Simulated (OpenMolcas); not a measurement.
# BNH3 (SMILES [BH]N): levels of theory compared

Aim: a comparison of 3 runs (UHF/STO-3G, UM06-2X/STO-3G, UPBE0/STO-3G) of BNH3. 

The results are computed with OpenMolcas 26.06.

1 further run of the same task is left out (set aside as unsound or not needed).

## Step 1: Starting point

BNH3 has 5 atoms, charge 0, and is taken as a doublet. SMILES: `[BH]N`. The B1–N2 distance was set to 2.058 Å, away from the relaxed value.

Bond lengths: B1–H3 1.172 Å, N2–H4 1.016 Å, N2–H5 1.009 Å. Angles: H4–N2–H5 110.8°. A long bond or contact: B1–N2 2.058 Å.

## Step 2: The energy at UHF/STO-3G (run 1)

Contents of coord.xyz:

```xyz
5

B      1.143005    -0.714123     0.915218
N     -0.168710     0.403420    -0.210620
H      0.973955    -1.859443     1.099018
H     -1.006670     0.036070    -0.653090
H     -0.067120     1.389060    -0.399980
```

Contents of job.inp:

```
* BH3N Hartree-Fock

&GATEWAY
 BasLib=$CurrDir
 Coord=coord.xyz
 Basis=STO-3G
 Group=NoSym

&SEWARD

&SCF
 UHF
 Spin=2
 Thresholds=1e-10 1e-07 1e-07 1e-05
 PrOrbitals=1 1
```

The basis set STO-3G is read from a file made from the Basis Set Exchange's data (not shown).

Command:

```sh
$ export MOLCAS_MEM=1860
$ pymolcas job.inp > job.log
```

Log:

```text
--- Start Module: gateway ---
[...]
--- Stop Module: gateway /rc=_RC_ALL_IS_WELL_ ---
--- Start Module: seward ---
[...]
      Basis functions           13
--- Stop Module: seward /rc=_RC_ALL_IS_WELL_ ---
--- Start Module: scf ---
[...]
       Convergence after  22 Iterations
[...]
::    Total SCF energy                                -79.6158531025
[...]
      Total spin, S                                     0.5009753780
[...]
      Total electronic charge=   15.000000
      Total            charge=   -0.000000
[...]
      Dipole Moment (debye):
      Origin of the operator (angstrom)=    0.3610   -0.0945    0.2558
                   X=  7.7951E-01               Y= -6.0153E-01               Z=  6.4973E-01           Total=  1.1797E+00
      Quadrupole Moment (debye*angstrom):
[...]
--- Stop Module: scf /rc=_RC_ALL_IS_WELL_ ---
[...]
```

It took 2 s on 1 thread of Arm Neoverse V1, shared host; peak memory 0.37 GiB.

## Step 3: A single-point energy at UM06-2X/STO-3G (run 2)

coord.xyz is that of step 2.

Contents of job.input:

```
&GATEWAY
 BasLib = $CurrDir
 Coord = coord.xyz
 Basis = STO-3G
 Group = NoSym

&SEWARD
 GridInput
 Grid=UltraFine
 End of Grid

&SCF
 UHF
 Spin = 2
 KSDFT = M062X
 Thresholds = 1e-10 1e-07 1e-07 1e-05
 PrOrbitals = 1 1
```

The basis set STO-3G is read from a file made from the Basis Set Exchange's data (not shown).

Command:

```sh
$ export MOLCAS_MEM=1860
$ pymolcas job.input > job.log
```

Log:

```text
--- Start Module: gateway ---
[...]
--- Stop Module: gateway /rc=_RC_ALL_IS_WELL_ ---
--- Start Module: seward ---
[...]
      Basis functions           13
--- Stop Module: seward /rc=_RC_ALL_IS_WELL_ ---
--- Start Module: scf ---
[...]
       Convergence after  16 Iterations
[...]
::    Total KS-DFT energy                             -80.1116696197
[...]
      Total spin, S                                     0.5195154830
[...]
      Total electronic charge=   15.000000
      Total            charge=   -0.000000
[...]
      Dipole Moment (debye):
      Origin of the operator (angstrom)=    0.3610   -0.0945    0.2558
                   X=  1.2864E-01               Y= -9.5879E-02               Z=  1.0391E-01           Total=  1.9115E-01
      Quadrupole Moment (debye*angstrom):
[...]
--- Stop Module: scf /rc=_RC_ALL_IS_WELL_ ---
[...]
```

It took 9.3 s on 1 thread of Arm Neoverse V1, shared host; peak memory 0.37 GiB.

## Step 4: A single-point energy at UPBE0/STO-3G (run 3)

coord.xyz is that of step 3.

Contents of job.inp:

```
* BH3N Kohn-Sham DFT

&GATEWAY
  BasLib=$CurrDir
  Coord=coord.xyz
  Basis=STO-3G
  Group=NoSym

&SEWARD
  GridInput
  Grid=UltraFine
  End of Grid

&SCF
  UHF
  Spin=2
  KSDFT=PBE0
  Thresholds=1e-10 1e-07 1e-07 1e-05
  PrOrbitals=1 1
```

The basis set STO-3G is read from a file made from the Basis Set Exchange's data (not shown).

Command:

```sh
$ export MOLCAS_MEM=1860
$ pymolcas job.inp > job.log
```

Log:

```text
--- Start Module: gateway ---
[...]
--- Stop Module: gateway /rc=_RC_ALL_IS_WELL_ ---
--- Start Module: seward ---
[...]
      Basis functions           13
--- Stop Module: seward /rc=_RC_ALL_IS_WELL_ ---
--- Start Module: scf ---
[...]
       Convergence after  17 Iterations
[...]
::    Total KS-DFT energy                             -80.0268443080
[...]
      Total spin, S                                     0.5413660846
[...]
      Total electronic charge=   15.000000
      Total            charge=   -0.000000
[...]
      Dipole Moment (debye):
      Origin of the operator (angstrom)=    0.3610   -0.0945    0.2558
                   X= -1.6767E-01               Y=  1.5043E-01               Z= -1.4875E-01           Total=  2.6994E-01
      Quadrupole Moment (debye*angstrom):
[...]
--- Stop Module: scf /rc=_RC_ALL_IS_WELL_ ---
[...]
```

Run time: 7.2 s. Hardware: 1 thread of Arm Neoverse V1, shared host; peak memory 0.37 GiB.

## Step 5: Overview of the runs

```
run           level  integration grid  energy (Eh)  dipole moment (D)  HOMO energy (eV)  LUMO energy (eV)  wall time
  1      UHF/STO-3G                 –   -79.615853               1.18             -6.75              5.78        2 s
  2  UM06-2X/STO-3G         UltraFine   -80.111670               0.19             -4.14              2.08      9.3 s
  3    UPBE0/STO-3G         UltraFine   -80.026844               0.27             -2.76              1.11      7.2 s
```

## Step 6: Outcome

| quantity | value |
| --- | --- |
| run 3: total energy | -80.02684 Eh |
| run 3: dipole moment | 0.27 D |
| run 3: HOMO energy (highest over α and β) | -2.76 eV |
| run 3: LUMO energy (lowest over α and β) | 1.11 eV |
| run 3: ⟨S²⟩ | 0.834 |

What this shows: The dipole moment (its size) runs from 0.19 D (UM06-2X/STO-3G) to 1.18 D (UHF/STO-3G). Totals of different functionals can't be ranked against each other. In runs 1, 2, 3 the basis is minimal, so the values are rough. All runs together took 19 s, the longest 9.3 s.
